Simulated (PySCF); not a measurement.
An unknown is described by computed data only.

Formula: C3H7N.

| Property | Result |
| --- | --- |
| Rotational structure | rotational constants A, B, C: 24.129, 4.259, 4.136 GHz [PBE0-D3(BJ)/def2-SVP] |
| 13C NMR | chemical shifts (computed TMS as zero) by class: 191.4 (1 C), 42.5 (1 C), 12.5 (1 C) ppm [GIAO CAM-B3LYP/pcSseg-2] |
| 1H NMR | chemical shifts (computed TMS as zero) by class: 9.44 (1 H), 7.75 (1 H), 2.04 (2 H), 1.10 (3 H) ppm [GIAO CAM-B3LYP/pcSseg-2] |
| UV, first state | lowest singlet excitation: 5.29 eV (234 nm, f = 0.002) [TDDFT B3LYP/def2-SVPD] |
| NMR, other nuclei | isotropic shieldings of nuclei other than C and H, by class: -94 (1 N) ppm [GIAO CAM-B3LYP/pcSseg-2] |
| Triplet | lowest triplet excitation (Tamm–Dancoff): 4.47 eV [TDA B3LYP/def2-SVPD] |

Electronic properties: PySCF, gas phase, density fitting. Levels stand in brackets. Geometry: PBE0-D3(BJ)/def2-SVP, one conformer, isolated molecule. NMR values are class means; diastereotopic atoms form classes of their own.

Q: Give a SMILES that accounts for the data.

A: Numbering: `[H]/[N:4]=[CH:3]\[CH2:2][CH3:1]`. Its formula, C3H7N, gives 1 degree of unsaturation: 0 rings and 1 π bond in the structure found. 3 carbons fall into 3 classes; from least to most shielded: imine carbon [C3] (191.4 ppm), chain CH2 carbon [C2] (42.5 ppm), methyl carbon [C1] (12.5 ppm). Hydrogen classes from least to most shielded: 1 H on an imine nitrogen, N4 (9.44 ppm), 1 H on an imine carbon, C3 (7.75 ppm), 2 H on a chain CH2 carbon, C2 (2.04 ppm, a mean of values up to 0.6 ppm apart in this geometry), 3 H on a methyl carbon, C1 (1.10 ppm). The other shieldings belong to: -94 ppm, imine nitrogen [N4]. S1 is mainly HOMO→LUMO (weight 0.98); the largest Löwdin shares of the orbital it empties are 0.60 on the imine nitrogen, 0.15 on the imine carbon, 0.09 on the chain CH2 carbon and 0.08 on the N–H hydrogen, of the orbital it fills 0.35 on the imine nitrogen, 0.35 on the imine carbon, 0.07 on the chain CH2 carbon and 0.06 on the methyl carbon. The optimised geometry has point group C1 and is an asymmetric top. Structure: `[H]/N=C\CC`. Computed isomers that give other values at the same levels: `C=NCC` (smallest rotational constant: 4.457 GHz; this holds for the one conformer computed); `C1CNC1` (rotational constant A: 11.590 GHz; this holds for the one conformer computed); `NC1CC1` (rotational constant A: 16.334 GHz; this holds for the one conformer computed). The assignments are read from this structure; whether some other isomer fits the data as well wasn't checked.

Conformer computed: `[H]/[N:4]=[CH:3]\[CH2:2][CH3:1]`: C1–C2–C3–N4 122°.

Wall times with 11 atoms in the input: TDDFT B3LYP/def2-SVPD, 21 s; CAM-B3LYP/pcSseg-2 NMR shielding, 24 s; PBE0-D3(BJ)/def2-SVP geometry optimisation (4 runs), 9.1 to 40 s each. They ran on one thread of various Arm Neoverse and Intel Xeon processors (where recorded). This isn't a like-for-like benchmark. Some hosts were shared, so the times are rough.
